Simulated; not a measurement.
## HMgP, triplet along the distance Mg2-H3

Starting geometry (PBE0/def2-TZVP stationary point for this spin, not checked as a minimum):

```yaml
atoms:
  - { symbol: P, position_ang: [0.0000, 0.0000, 2.2096] }
  - { symbol: Mg, position_ang: [0.0000, 0.0000, -0.2527] }
  - { symbol: H, position_ang: [0.0000, 0.0000, -1.9569] }
```

From there H3 moves along the line of the two atoms named below, all else staying in place; atoms are numbered as listed. Energies are in eV, counted from the starting geometry at the same level.

Basis 6-31G. Correlated methods freeze the noble-gas cores. R marks a restricted (for open shells ROHF) determinant, U an unrestricted one. Active spaces: valence = (8e, 9o) chosen from the atoms' valence shells. The metal's outer-core shells are frozen, which leaves out core–valence correlation.

Unrestricted rows (U) aren't spin-pure: their determinants' ⟨S²⟩ exceeds S(S+1) by up to 1.03, so they mix in states of higher spin. Runs in a small pair space aren't shown, since their orbitals change along the scan.

Full CI is exact within this basis and frozen core; it isn't the basis-set limit. The frozen core follows each run's orbitals, which can shift R against U totals by a few meV.

```
distance Mg2-H3 (Å)  full CI  unpaired electrons (full CI)  error UMP2  error UCCSD  error UCCSD(T)  error UCCSDT(Q)  error MRCISD+Q (valence space)  error MRCISD+Q(relaxed) (valence space)
              1.375    0.912                          2.02      -0.031       -0.004          -0.002            0.000                          -0.002                                   -0.001
              1.515    0.291                          2.03      -0.022       -0.003          -0.001            0.000                          -0.001                                    0.000
              1.704    0.000                          2.03       0.000        0.000           0.000            0.000                           0.000                                    0.000
              1.902    0.067                          2.04       0.036        0.004           0.002            0.000                           0.001                                    0.000
              2.127    0.360                          2.07       0.096        0.011           0.005            0.000                           0.003                                    0.000
              2.407    0.830                          2.13       0.279        0.024           0.011            0.000                           0.006                                    0.000
              2.749    1.374                          2.30       0.352        0.049           0.027            0.001                           0.010                                    0.000
              3.141    1.833                          2.74       0.202        0.068           0.044            0.002                           0.012                                    0.000
              3.810    2.182                          3.67       0.011        0.036           0.027            0.003                          -0.003                                   -0.001
              4.681    2.263                          4.00      -0.033        0.008           0.002            0.001                          -0.005                                   -0.001
              5.820    2.276                          4.03      -0.038        0.003          -0.002           -0.002                          -0.005                                   -0.002
```

Unpaired electrons are Σ n²(2−n)² over natural occupations. Errors are those of relative energies. In total energy the starting point itself misses full CI by: UMP2 0.474, UCCSD 0.040, UCCSD(T) 0.014, UCCSDT(Q) 0.000, MRCISD+Q (valence space) 0.008, MRCISD+Q(relaxed) (valence space) -0.002 eV.

Spread of the error over the points with a reference, to 5.820 Å (largest less smallest): MRCISD+Q(relaxed) (valence space) 0.002, UCCSDT(Q) 0.005, MRCISD+Q (valence space) 0.018, UCCSD(T) 0.046, UCCSD 0.072, UMP2 0.391 eV.

Going outwards, the relative energy of UMP2 first misses by more than 0.043 eV (1 kcal/mol) at 2.127 Å.

MRCISD+Q(relaxed) (valence space) stays parallel to the reference within 0.002 eV over the points shown. MRCISD+Q (valence space) stays parallel to the reference within 0.018 eV over the points shown. UMP2 is close again at 5.820 Å (-0.038 eV) but misses by 0.352 eV at 2.749 Å, where its determinant is a mixture of spins (⟨S²⟩ 2.65). At 5.820 Å it is as mixed or more (⟨S²⟩ 3.03), which costs little once the spin states have come together.

Cost: 272 timed runs behind this (inputs of 3 atoms; 2 unconverged or failed) lasted 0.42 s to 7.1 min of wall time each (median 2.9 s), on one thread of Intel Xeon at 2.6 GHz. Among them: PBE0/6-31G (11 runs), 0.75 to 4.4 s each; PBE/6-31G (11 runs), 1.1 to 4.3 s each; CCSD(T)/6-31G (22 runs), 0.75 to 4 s each; CCSDT(Q)/6-31G (21 runs), 2.4 to 10 s each; CCSDTQ/6-31G (21 runs), 21 s to 1.7 min each. Launch command: `dft run in.yaml --threads 1 --pin off --events-out ev --progress --plain --max-ram 2393MiB`. Each time covers all that its run computed. The hosts were shared, so the times are rough. The program was a development build.
